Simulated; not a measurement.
A basis-limit estimate, worked out

An elementary step of C2H5FO2, singlet (C₂H₄O₂ (CC(=O)O) + HF → C₂H₄O₂ (CC(=O)O) + HF; bonds formed: H1–F7, O5–H6; bonds broken: H1–O2, H6–F7). “Start” is the structure reached by relaxing down from the saddle towards the reactants; PBE0-D4/def2-TZVP structures. The saddle:

```
10
angstrom
H -1.6616 -0.5992 -0.5941
O -0.9164 -0.8338 0.2130
C 0.0112 0.0127 0.0331
C 1.2059 -0.0202 0.9105
O -0.0506 0.8735 -0.8970
H -1.0263 0.6538 -1.4092
F -2.1009 0.0344 -1.5820
H 1.6031 0.9844 1.0432
H 1.9718 -0.6246 0.4168
H 0.9639 -0.4811 1.8655
```

Computed with an electronic-structure code (basis: def2-TZVPP and def2-QZVPP); correlated methods freeze the cores.

Energies in eV:

| quantity | saddle | start |
| --- | --- | --- |
| Hartree–Fock, triple zeta (X = 3) | -8924.30793 | -8925.05183 |
| Hartree–Fock, quadruple zeta (X = 4) | -8924.70547 | -8925.45535 |
| MP2 correlation, X = 3 | -29.65247 | -29.27824 |
| MP2 correlation, X = 4 | -31.98546 | -31.61260 |
| CCSD(T) correlation, X = 3 | -31.19441 | -30.85260 |

Task: Work out the barrier at the basis limit: extrapolate Hartree–Fock as E(X) = E∞ + A exp(−7.88 √X) and the MP2 correlation as E(X) = E∞ + B X^−2.97 (the exponents that Neese and Valeev fitted for def2-TZVPP and QZVPP), then add CCSD(T) − MP2 in triple zeta.

Result: Each step is linear, so take the differences first (saddle − start): Hartree–Fock 0.74390 (X = 3) and 0.74988 (X = 4); MP2 correlation -0.37423 and -0.37286; CCSD(T) correlation -0.34181.
Two points give E∞ = E(4) + w [E(4) − E(3)], with w = 1/(exp(7.88 (2 − √3)) − 1) = 0.1377 for Hartree–Fock and w = 1/((4/3)^2.97 − 1) = 0.7407 for the correlation.
Hartree–Fock: 0.74988 + 0.1377 × 0.00598 = 0.7507 eV.
MP2 correlation: -0.37286 + 0.7407 × 0.00137 = -0.3718 eV.
CCSD(T) − MP2: -0.34181 − (-0.37423) = 0.0324 eV.
Sum: 0.7507 + (-0.3718) + 0.0324 = 0.4113 eV, or 9.48 kcal/mol. Plain CCSD(T) in triple zeta gives 0.4021 eV, so the larger basis shifts the result by 0.0092 eV.

The T1 diagnostic stays at or below 0.016.

For scale, one of the runs: CCSD(T)/def2-TZVPP, 225 basis functions, launched by `dft run in.yaml --threads 4 --pin off --events-out ev --progress --plain --max-ram 9574MiB`. The run took 2.1 min on 4 CPU threads of an Arm Neoverse V1 (shared host), with 4.1 GiB of host memory at its peak.
